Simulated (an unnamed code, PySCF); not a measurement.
H2P (SMILES [PH2], multiplicity 2): properties at several levels of theory

| quantity | value | level | conditions |
|---|---|---|---|
| dipole moment | 0.57 D | CAM-B3LYP/def2-TZVPD, PySCF | [1] |
| dipole moment | 0.56 D | PBE/def2-TZVPD, PySCF | [1] |
| dipole moment | 0.64 D | ωB97X/def2-TZVPD, PySCF | [1] |
| mean static polarisability | 29.2 bohr³ | CAM-B3LYP/def2-TZVPD, PySCF | [1] |
| mean static polarisability | 29.9 bohr³ | PBE/def2-TZVPD, PySCF | [1] |
| mean static polarisability | 29.1 bohr³ | ωB97X/def2-TZVPD, PySCF | [1] |
| adiabatic electron affinity | 1.25 eV | CCSD(T)/CBS(aug-cc-pV(T+d)Z,aug-cc-pV(Q+d)Z) + [CCSDT(Q) - CCSD(T)]/aug-cc-pV(Q+d)Z + [CCSDTQ - CCSDT(Q)]/aug-cc-pV(D+d)Z + core + X2C, the unnamed code | [2] |
| atomisation energy | 154.2 kcal/mol | CCSD(T)/CBS(cc-pV(Q+d)Z,cc-pV(5+d)Z) + [CCSDT(Q) - CCSD(T)]/cc-pV(Q+d)Z + [FCI - CCSDT(Q)]/cc-pV(D+d)Z + core + X2C, the unnamed code | [3] |

[1] gas phase, geometry ωB97X-D3(BJ)/def2-TZVPD. [2] electronic), positive where energy is released. No spin-orbit coupling. [3] electronic, to ground-state atoms. No spin-orbit coupling.

Read each number with its level of theory.

The unnamed code is a first-principles code.
